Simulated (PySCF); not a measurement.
The same groups moved round the core (propene methyl). Gas-phase values, no solvent. One relaxed conformer stands for each flexible species; it need not be the lowest. Strings in code marks are SMILES.

The HOMO–LUMO gap from two functionals at the same geometries (PBE0-D3(BJ)/def2-TZVP), both in PySCF: PBE-D3(BJ)/def2-TZVP and M06-2X/def2-TZVP. 

```json
[
 {"species": "`C(C)(=C)C`", "M06-2X/def2-TZVP (eV)": "9.71"},
 {"species": "`C=CCC` (C–C–C–C torsion 120°)", "M06-2X/def2-TZVP (eV)": "9.88"},
 {"species": "`C/C=C/C`", "M06-2X/def2-TZVP (eV)": "9.76"}
]
```

What does PBE-D3(BJ)/def2-TZVP give for each?


- `C(C)(=C)C`: 5.46
- `C=CCC` (C–C–C–C torsion 120°): 5.60
- `C/C=C/C`: 5.48
Over these rows, drawn at random from the members with no instability flagged (it was tested for open shells, ions and some series alone), PBE minus M06-2X: mean -4.27 eV, from -4.28 eV to -4.25 eV.
